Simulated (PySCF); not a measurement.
Run record: EPR job, `[F][Ti]([F])[F]` [radical].

Computed with UKS PBE0, IGLO-III on F, def2-TZVP with a decontracted core on Ti, non-relativistic, mean-field spin-orbit, GIAO (PySCF 2.14.0). Geometry: PBE0-D3(BJ)/def2-SVP. The input is one job of a driver script: a line of settings, then coordinates in Å.

Command:
```bash
OMP_NUM_THREADS=1 python probes_run.py task.json out
```

Input:
```
{"job": {"kind": "epr"}, "charge": 0, "multiplicity": 2}
F     -0.697350     1.573666    -0.004837
Ti     0.028420    -0.022833    -0.012501
F      1.775839    -0.190142    -0.020203
F     -1.003150    -1.441590    -0.038638
```

**Question.** What does the run print?

**Answer.** 
```
starts in def2-SVP, energy above the lowest (Eh): 0.00000 0.00000 0.00000 0.00000 0.00000
UKS, coarse grid
  cycle   1  E = -1121.24920159  |g| = 1.18e+01
  cycle   2  E = -1053.99779807  |g| = 1.02e+01
  cycle   3  E = -1094.06513143  |g| = 9.97e+00
  cycle   4  E = -1132.38969308  |g| = 4.37e+00
  cycle   5  E = -1122.66878765  |g| = 6.30e+00
  cycle   6  E = -1131.80045720  |g| = 4.82e+00
  cycle   7  E = -1146.32437249  |g| = 2.64e+00
  cycle   8  E = -1147.05197503  |g| = 2.26e+00
  cycle   9  E = -1148.50124912  |g| = 8.35e-01
  cycle  10  E = -1148.80159006  |g| = 4.85e-01
  cycle  11  E = -1148.86145216  |g| = 1.75e-01
  cycle  12  E = -1148.86937544  |g| = 8.51e-02
  cycle  13  E = -1148.87186246  |g| = 1.53e-02
  cycle  14  E = -1148.87206229  |g| = 4.93e-03
  cycle  15  E = -1148.87207970  |g| = 1.63e-03
  cycle  16  E = -1148.87208204  |g| = 7.82e-04
UKS, final grid
  cycle   1  E = -1148.87216226  |g| = 1.27e-03
  cycle   2  E = -1148.87216176  |g| = 2.71e-03
  cycle   3  E = -1148.87216436  |g| = 3.75e-04
  cycle   4  E = -1148.87216506  |g| = 3.41e-04
  cycle   5  E = -1148.87216633  |g| = 2.71e-04
  cycle   6  E = -1148.87216739  |g| = 1.65e-04
  cycle   7  E = -1148.87216796  |g| = 5.71e-05
  cycle   8  E = -1148.87216800  |g| = 2.46e-05
  cycle   9  E = -1148.87216801  |g| = 5.61e-06
E = -1148.87216801 Eh   <S^2> = 0.7524 (exact 0.7500)
g shifts (ppm)      1          2          3
  rmc          -341       -341       -341
  gc             67         67         -8
  oz_so      -49321     -48698      -1079
  total      -49594     -48972      -1428
hyperfine (MHz)  atom isotope    a_iso     a_fc   dipolar eigenvalues
    0   19F     -16.37     -17.12    -27.45      2.64     24.81
    1  47Ti    -194.09    -196.42    -16.41      8.14      8.27
    2   19F     -16.26     -16.97    -27.19      2.88     24.31
    3   19F     -16.30     -17.03    -27.31      2.79     24.52
```

rmc, gc and oz_so are the mass-correction, gauge-correction and orbital-Zeeman/spin–orbit parts of the g shift along its three principal axes; a_iso is the isotropic hyperfine coupling and a_fc its Fermi-contact part. Atoms in this output count from 0.

**Question.** Get g_iso from the total shifts.

**Answer.** Their mean is -33331 ppm; added to g_e = 2.002319 it gives 1.96899.

Main results: ⟨S²⟩ 0.752; g_iso 1.9690.

Geometry: PBE0-D3(BJ)/def2-SVP; no solvent, vibrations or thermal averaging.

**Question.** How long does this job take on one thread of an AMD EPYC 9R45, no GPU, shared host with 96 logical CPUs at a one-minute load of 82? And the peak memory of the process?

**Answer.** About 47 s (density and orbital grids were written too), with 0.80 GiB resident at the peak, the Python interpreter and its libraries included.
Labels such as C1 count atoms from 1, the log's own numbers from 0.
